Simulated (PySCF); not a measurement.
C5H13N.
Bonds: C1–C2, C2–C3, C3–C4, C4–N5, N5–C6. Hydrogens: H7, H8, H9 on C1; H10, H11 on C2; H12, H13 on C3; H14, H15 on C4; H16 on N5; H17, H18, H19 on C6.

The same species was optimised twice, with GFN2-xTB and with PBE0-D3(BJ)/def2-SVP (PySCF), and the same property calculations (PySCF, gas phase) were run on both structures.

| coordinate | GFN2-xTB | PBE0-D3(BJ)/def2-SVP | change |
| --- | --- | --- | --- |
| C4–N5 (Å) | 1.451 | 1.442 | -0.009 |
| N5–C6 (Å) | 1.447 | 1.439 | -0.008 |
| C3–C4 (Å) | 1.526 | 1.519 | -0.007 |
| C2–C3 (Å) | 1.526 | 1.521 | -0.005 |
| C1–C2 (Å) | 1.524 | 1.520 | -0.004 |
| C2–C3–C4 (°) | 111.9 | 113.6 | +1.7 |
| C1–C2–C3 (°) | 112.0 | 113.3 | +1.3 |
| C4–N5–C6 (°) | 113.1 | 114.2 | +1.1 |
| C3–C4–N5 (°) | 110.7 | 111.8 | +1.1 |
| C1–C2–C3–C4 (°) | 180 | 179 | -1 |
| C2–C3–C4–N5 (°) | 177 | 177 | 0 |
| C3–C4–N5–C6 (°) | 178 | 180 | +2 |

Rotational constants: A = 15712, B = 1192, C = 1150 MHz (GFN2-xTB) against A = 15812, B = 1182, C = 1142 MHz (PBE0-D3(BJ)/def2-SVP).

On the GFN2-xTB structure: lowest singlet, TDDFT (eV) 5.67 [B3LYP/def2-SVPD]; lowest triplet, Tamm–Dancoff (eV) 5.47 [B3LYP/def2-SVPD]; isotropic polarisability (au) 73.9 [B3LYP/def2-SVPD]; HOMO (eV) -6.16 [B3LYP/def2-SVPD]; LUMO (eV) 0.51 [B3LYP/def2-SVPD]; dipole (D) 0.93 [B3LYP/def2-SVPD]; HOMO (eV) -6.27 [PBE0/pcSseg-1]; LUMO (eV) 1.54 [PBE0/pcSseg-1]; dipole (D) 0.97 [PBE0/pcSseg-1]; GIAO shielding of C1 (ppm) 169.8 [PBE0/pcSseg-1]; GIAO shielding of C2 (ppm) 161.3 [PBE0/pcSseg-1]; GIAO shielding of C3 (ppm) 148.2 [PBE0/pcSseg-1]; GIAO shielding of C4 (ppm) 127.8 [PBE0/pcSseg-1]; GIAO shielding of N5 (ppm) 217.1 [PBE0/pcSseg-1]; GIAO shielding of C6 (ppm) 146.5 [PBE0/pcSseg-1].

Problem. What do these properties become on the PBE0-D3(BJ)/def2-SVP structure?

Solution. 
| property | level | on GFN2-xTB | on PBE0-D3(BJ)/def2-SVP | change |
| --- | --- | --- | --- | --- |
| lowest singlet, TDDFT (eV) | B3LYP/def2-SVPD | 5.67 | 5.66 | -0.01 |
| lowest triplet, Tamm–Dancoff (eV) | B3LYP/def2-SVPD | 5.47 | 5.47 | 0.00 |
| isotropic polarisability (au) | B3LYP/def2-SVPD | 73.9 | 75.1 | +1.2 |
| HOMO (eV) | B3LYP/def2-SVPD | -6.16 | -6.14 | +0.02 |
| LUMO (eV) | B3LYP/def2-SVPD | 0.51 | 0.51 | 0.00 |
| dipole (D) | B3LYP/def2-SVPD | 0.93 | 0.86 | -0.07 |
| energy, GFN2-xTB geometry as zero (kcal/mol) | B3LYP/def2-SVPD | 0.0 | -0.7 | -0.7 |
| HOMO (eV) | PBE0/pcSseg-1 | -6.27 | -6.25 | +0.02 |
| LUMO (eV) | PBE0/pcSseg-1 | 1.54 | 1.55 | +0.01 |
| dipole (D) | PBE0/pcSseg-1 | 0.97 | 0.90 | -0.07 |
| energy, GFN2-xTB geometry as zero (kcal/mol) | PBE0/pcSseg-1 | 0.0 | -0.4 | -0.4 |
| GIAO shielding of C1 (ppm) | PBE0/pcSseg-1 | 169.8 | 167.8 | -2.0 |
| GIAO shielding of C2 (ppm) | PBE0/pcSseg-1 | 161.3 | 160.4 | -0.9 |
| GIAO shielding of C3 (ppm) | PBE0/pcSseg-1 | 148.2 | 147.5 | -0.7 |
| GIAO shielding of C4 (ppm) | PBE0/pcSseg-1 | 127.8 | 128.3 | +0.5 |
| GIAO shielding of N5 (ppm) | PBE0/pcSseg-1 | 217.1 | 219.4 | +2.3 |
| GIAO shielding of C6 (ppm) | PBE0/pcSseg-1 | 146.5 | 145.9 | -0.6 |

The heavy atoms differ by 0.015 Å rms after alignment. Among bonds between heavy atoms C4–N5 and N5–C6 change most and about equally (-0.009 to -0.008 Å). Changes are differences of the printed values. Neither structure is proved a minimum here.

Conformer computed: `[CH3:1][CH2:2][CH2:3][CH2:4][NH:5][CH3:6]`: C1–C2–C3–C4 179°, C2–C3–C4–N5 177°, C3–C4–N5–C6 180°.

Wall-clock times with 19 atoms in the input: PBE0/pcSseg-1 NMR shielding (2 runs), 16 to 24 s each; TDDFT B3LYP/def2-SVPD (2 runs), 32 to 73 s each; PBE0-D3(BJ)/def2-SVP geometry optimisation, 68 s. They ran on one thread of Arm Neoverse V1 (where recorded). The times give a sense of scale, and aren't a controlled comparison. Some hosts were shared, so the times are rough.
